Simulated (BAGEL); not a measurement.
# NEVPT2(8,8)/6-31G(d) (density fitting with cc-pvqz-jkfit, spherical functions) run of [NH4]+ (ammonium)

Aim: the vertical ionisation energy of [NH4]+ (ammonium) at NEVPT2(8,8)/6-31G* (density fitting with cc-pvqz-jkfit, spherical functions), from 2 runs. 

Program for the calculation: BAGEL 1.2.2.

1 further run of the same task is left out (set aside as unsound or not needed). Runs told in other sessions of the task aren't counted.

**1. Starting point**

[NH4]+ has 5 atoms, charge +1, and is taken as a singlet. SMILES: `[NH4+]`. The shape is that of a PBE0-D4/def2-TZVP optimisation.

Bond lengths: N1–H2 1.024 Å, N1–H3 1.024 Å, N1–H4 1.024 Å, N1–H5 1.024 Å. Angles: H2–N1–H3 109.5°, H2–N1–H4 109.5°, H2–N1–H5 109.5°, H3–N1–H4 109.5°, H3–N1–H5 109.5°, H4–N1–H5 109.5°.

**2. A single-point energy at NEVPT2(8,8)/6-31G(d) (density fitting with cc-pvqz-jkfit, spherical functions)**

input.json reads:

```json
{ "bagel": [

{
  "title": "molecule",
  "basis": "6-31gs.json",
  "df_basis": "cc-pvqz-jkfit",
  "angstrom": true,
  "geometry": [
    { "atom": "N", "xyz": [    0.000010,    0.000010,    0.000000 ] },
    { "atom": "H", "xyz": [    0.453330,   -0.447860,    0.801010 ] },
    { "atom": "H", "xyz": [   -0.972430,    0.216180,    0.235210 ] },
    { "atom": "H", "xyz": [    0.023940,   -0.633460,   -0.803650 ] },
    { "atom": "H", "xyz": [    0.495160,    0.865130,   -0.232580 ] }
  ]
},
{
  "title": "hf",
  "charge": 1
},
{
  "title": "casscf",
  "nstate": 1,
  "nact": 8,
  "nclosed": 1,
  "charge": 1,
  "maxiter": 200,
  "natocc": true
},
{
  "title": "nevpt2",
  "nstate": 1,
  "nact": 8,
  "nclosed": 1,
  "charge": 1,
  "maxiter": 200,
  "natocc": true,
  "ncore": 1
},
{
  "title": "print",
  "file": "orbitals.molden",
  "orbitals": true
}

]}
```

The basis set 6-31G* is read from a file made from the Basis Set Exchange's data (not shown).

Command:

```sh
BAGEL_NUM_THREADS=1 BAGEL input.json > input.out
```

What it wrote:

```text
* using 1 threads per process

  ===============================================================
  ===============================================================

  *** Geometry ***

  { "atom" : "N", "xyz" : [      0.000019,      0.000019,      0.000000 ] },
  { "atom" : "H", "xyz" : [      0.856670,     -0.846333,      1.513690 ] },
  { "atom" : "H", "xyz" : [     -1.837626,      0.408521,      0.444482 ] },
  { "atom" : "H", "xyz" : [      0.045240,     -1.197066,     -1.518678 ] },
  { "atom" : "H", "xyz" : [      0.935717,      1.634859,     -0.439513 ] },

  Number of auxiliary basis functions:      310

  Since a DF basis is specified, we compute 2- and 3-index integrals:
    o Being stored without compression. Storage requirement is 0.001 GB

  Number of basis functions:       22
  Number of electrons      :       11

    * METHOD: MOLECULE                             0.05

  *** RHF ***

  === Nuclear Repulsion ===
    16.3752700781

      * DIIS with orbital gradients will be used.

  === RHF iteration (6-31gs.json) ===
      0        -56.48008907          0.03570699           0.00
      1        -56.52266612          0.01348099           0.00
      2        -56.52884369          0.00365840           0.00
      3        -56.52930740          0.00016819           0.00
      4        -56.52930962          0.00001653           0.00
      5        -56.52930964          0.00000244           0.00
      6        -56.52930964          0.00000009           0.00
      7        -56.52930964          0.00000001           0.00
      8        -56.52930964          0.00000000           0.00
    * SCF iteration converged.

    * Permanent dipole moment:
           (    0.000016,     0.000022,     0.000005) a.u.

    * METHOD: HF                                   0.04

  ---------------------------
      CASSCF calculation
  ---------------------------

    * nstate   :      1
    * nclosed  :      1
    * nact     :      8
    * nvirt    :     13
  === CASSCF iteration (6-31gs.json) ===

    * Using the second-order algorithm

      0  0       -56.55058667     7.40e-03      0.05

      1  0       -56.61840102     6.65e-03      0.05

      2  0       -56.63458762     1.16e-03      0.05

      3  0       -56.63527158     4.18e-04      0.05

      4  0       -56.63528683     9.75e-05      0.05

      5  0       -56.63528753     2.08e-05      0.05

      6  0       -56.63528757     4.43e-06      0.05

      7  0       -56.63528757     9.58e-07      0.05

      8  0       -56.63528757     2.10e-07      0.05

      9  0       -56.63528757     4.62e-08      0.05

     10  0       -56.63528757     1.02e-08      0.05

     11  0       -56.63528757     2.25e-09      0.05

    * Second-order optimization converged. *

     guess   0:   closed 1111....             open ........

  === FCI iteration ===

      0  0       -56.52859077     7.76e-03      0.00
      1  0       -56.62660719     2.57e-03      0.00
      2  0       -56.63474153     6.85e-04      0.00
      3  0       -56.63524484     1.87e-04      0.00
      4  0       -56.63528425     5.56e-05      0.00
      5  0       -56.63528747     9.62e-06      0.00
      6  0       -56.63528756     1.91e-06      0.00
      7  0       -56.63528757     2.41e-07      0.00
      8  0       -56.63528757     3.80e-08      0.00
      9  0       -56.63528757     6.90e-09      0.00
     10  0       -56.63528757     8.82e-10      0.00
     11  0       -56.63528757     1.32e-10      0.00
     12  0 *     -56.63528757     2.14e-11      0.00

     * ci vector, state   0, <S^2> = -0.0000
       2222....     0.9798290279
       22.2.2..    -0.0640732078
       222.2...    -0.0626600525
       2.22..2.    -0.0572000479

    * METHOD: CASSCF                               0.63

    * freezing 1 orbital

  === DF-NEVPT2 calculation ===

    * 3-index integral transformation done
    * assembly done

      NEVPT2 correlation energy:   -0.0648248400      0.01

          (+0)      0.0000000000
          (+0)'     0.0000000000
          (+1)      0.0000000000
          (+1)'     0.0000000000
          (+2)      0.0000000000
          (-1)      0.0000000000
          (-1)'    -0.0228641063
          (-2)     -0.0419607337

      NEVPT2 total energy:        -56.7001124084

    * METHOD: NEVPT2                               9.28

    * METHOD: PRINT                                0.00

  ===============================================================
```

It took 10 s on 1 thread of Arm Neoverse V1, shared host; peak memory 0.54 GiB.

**3. Doublet [NH4]2+ at the same level**

input.json reads:

```json
{ "bagel": [

{
  "title": "molecule",
  "basis": "6-31gs.json",
  "df_basis": "cc-pvqz-jkfit",
  "angstrom": true,
  "geometry": [
    { "atom": "N", "xyz": [       0.000010,       0.000010,       0.000000 ] },
    { "atom": "H", "xyz": [       0.453330,      -0.447860,       0.801010 ] },
    { "atom": "H", "xyz": [      -0.972430,       0.216180,       0.235210 ] },
    { "atom": "H", "xyz": [       0.023940,      -0.633460,      -0.803650 ] },
    { "atom": "H", "xyz": [       0.495160,       0.865130,      -0.232580 ] }
  ]
},

{
  "title": "hf",
  "charge": 3
},

{
  "title": "casscf",
  "nstate": 1,
  "nact": 8,
  "nclosed": 1,
  "charge": 2,
  "nspin": 1,
  "maxiter": 200,
  "natocc": true
},

{
  "title": "nevpt2",
  "nstate": 1,
  "nact": 8,
  "nclosed": 1,
  "charge": 2,
  "nspin": 1,
  "maxiter": 200,
  "natocc": true,
  "ncore": 1
},

{
  "title": "print",
  "file": "orbitals.molden",
  "orbitals": true
}

]}
```

The basis set 6-31G* is read from a file made from the Basis Set Exchange's data (not shown).

Command:

```sh
BAGEL_NUM_THREADS=1 BAGEL input.json > input.out
```

What it wrote:

```text
* using 1 threads per process

  ===============================================================
  ===============================================================

  *** Geometry ***

  { "atom" : "N", "xyz" : [      0.000019,      0.000019,      0.000000 ] },
  { "atom" : "H", "xyz" : [      0.856670,     -0.846333,      1.513690 ] },
  { "atom" : "H", "xyz" : [     -1.837626,      0.408521,      0.444482 ] },
  { "atom" : "H", "xyz" : [      0.045240,     -1.197066,     -1.518678 ] },
  { "atom" : "H", "xyz" : [      0.935717,      1.634859,     -0.439513 ] },

  Number of auxiliary basis functions:      310

  Since a DF basis is specified, we compute 2- and 3-index integrals:
    o Being stored without compression. Storage requirement is 0.001 GB

  Number of basis functions:       22
  Number of electrons      :       11

    * METHOD: MOLECULE                             0.05

  *** RHF ***

  === Nuclear Repulsion ===
    16.3752700781

      * DIIS with orbital gradients will be used.

  === RHF iteration (6-31gs.json) ===
      0        -53.96612013          0.05960102           0.00
      1        -54.10123860          0.01299784           0.00
      2        -54.10887456          0.00297502           0.00
      3        -54.10978652          0.00233722           0.00
      4        -54.11060331          0.00232835           0.00
      5        -54.11119046          0.00232084           0.00
      6        -54.11407025          0.01018425           0.00
      7        -54.11165468          0.01210401           0.00
      8        -54.11602331          0.00792257           0.00
      9        -54.10275763          0.00277534           0.00
     10        -54.11541985          0.00315280           0.00
     11        -54.11944716          0.00065065           0.00
     12        -54.11955244          0.00064178           0.00
     13        -54.11969934          0.00018563           0.00
     14        -54.11970924          0.00011067           0.00
     15        -54.11971240          0.00001710           0.00
     16        -54.11971244          0.00001226           0.00
     17        -54.11971251          0.00000829           0.00
     18        -54.11971257          0.00000103           0.00
     19        -54.11971257          0.00000016           0.00
     20        -54.11971257          0.00000004           0.00
     21        -54.11971257          0.00000002           0.00
     22        -54.11971257          0.00000001           0.00
    * SCF iteration converged.

    * Permanent dipole moment:
           (   -0.000005,     0.000089,    -0.000013) a.u.

    * METHOD: HF                                   0.05

  ---------------------------
      CASSCF calculation
  ---------------------------

    * nstate   :      1
    * nclosed  :      1
    * nact     :      8
    * nvirt    :     13
  === CASSCF iteration (6-31gs.json) ===

    * Using the second-order algorithm

      0  0       -55.60249730     2.95e-02      0.07

      1  0       -55.65155049     7.97e-03      0.06

      2  0       -55.66464863     2.18e-03      0.05

      3  0       -55.66552117     6.64e-04      0.05

      4  0       -55.66557345     6.78e-04      0.06

      5  0       -55.66559712     1.32e-03      0.05

      6  0       -55.66566702     2.53e-03      0.06

      7  0       -55.66589256     3.97e-03      0.06

      8  0       -55.66634016     3.97e-03      0.06

      9  0       -55.66671167     2.27e-03      0.06

     10  0       -55.66684256     9.84e-04      0.06

     11  0       -55.66687318     4.15e-04      0.05

     12  0       -55.66687975     1.80e-04      0.05

     13  0       -55.66688115     8.03e-05      0.05

     14  0       -55.66688145     3.63e-05      0.05

     15  0       -55.66688152     1.66e-05      0.05

     16  0       -55.66688154     7.66e-06      0.05

     17  0       -55.66688154     3.56e-06      0.05

     18  0       -55.66688154     1.67e-06      0.05

     19  0       -55.66688154     7.92e-07      0.05

     20  0       -55.66688154     3.80e-07      0.05

     21  0       -55.66688154     1.86e-07      0.05

     22  0       -55.66688154     9.26e-08      0.05

     23  0       -55.66688154     4.74e-08      0.05

     24  0       -55.66688154     2.48e-08      0.05

     25  0       -55.66688154     1.35e-08      0.05

     26  0       -55.66688154     7.54e-09      0.05

    * Second-order optimization converged. *

     guess   0:   closed 111.....             open ...1....

  === FCI iteration ===

      0  0       -55.58401819     7.54e-03      0.00
      1  0       -55.66206241     2.10e-03      0.00
      2  0       -55.66669340     4.33e-04      0.00
      3  0       -55.66687255     8.98e-05      0.00
      4  0       -55.66688075     2.54e-05      0.00
      5  0       -55.66688149     6.14e-06      0.00
      6  0       -55.66688154     1.98e-06      0.00
      7  0       -55.66688154     7.30e-07      0.00
      8  0       -55.66688154     1.77e-07      0.00
      9  0       -55.66688154     1.31e-07      0.00
     10  0       -55.66688154     1.85e-07      0.00
     11  0       -55.66688154     9.79e-08      0.00
     12  0       -55.66688154     2.85e-08      0.00
     13  0       -55.66688154     7.30e-09      0.00
     14  0       -55.66688154     2.02e-09      0.00
     15  0       -55.66688154     6.49e-10      0.00
     16  0       -55.66688154     1.59e-10      0.00
     17  0 *     -55.66688154     3.33e-11      0.00

     * ci vector, state   0, <S^2> = 0.7500
       222a....     0.9837353362
       2.2a2...     0.0600292906
       22.a.2..     0.0600074220

    * METHOD: CASSCF                               1.46

    * freezing 1 orbital

  === DF-NEVPT2 calculation ===

    * 3-index integral transformation done
    * assembly done

      NEVPT2 correlation energy:   -0.0594362902      0.01

          (+0)      0.0000000000
          (+0)'     0.0000000000
          (+1)      0.0000000000
          (+1)'     0.0000000000
          (+2)      0.0000000000
          (-1)      0.0000000000
          (-1)'    -0.0314156532
          (-2)     -0.0280206371

      NEVPT2 total energy:        -55.7263178326

    * METHOD: NEVPT2                               9.34

    * METHOD: PRINT                                0.00

  ===============================================================
```

Run time: 11 s. Hardware: 1 thread of Arm Neoverse V1, shared host; peak memory 0.52 GiB.

**4. Summary of results**

Level: NEVPT2(8,8)/6-31G* (density fitting with cc-pvqz-jkfit, spherical functions), 1 core orbital frozen.

```
                                            quantity         value
                        singlet [NH4]+: total energy  -56.70011 Eh
                       doublet [NH4]2+: total energy  -55.72632 Eh
vertical ionisation energy (to the doublet dication)     26.498 eV
```

The vertical ionisation energy comes to 26.50 eV (2557 kJ/mol).
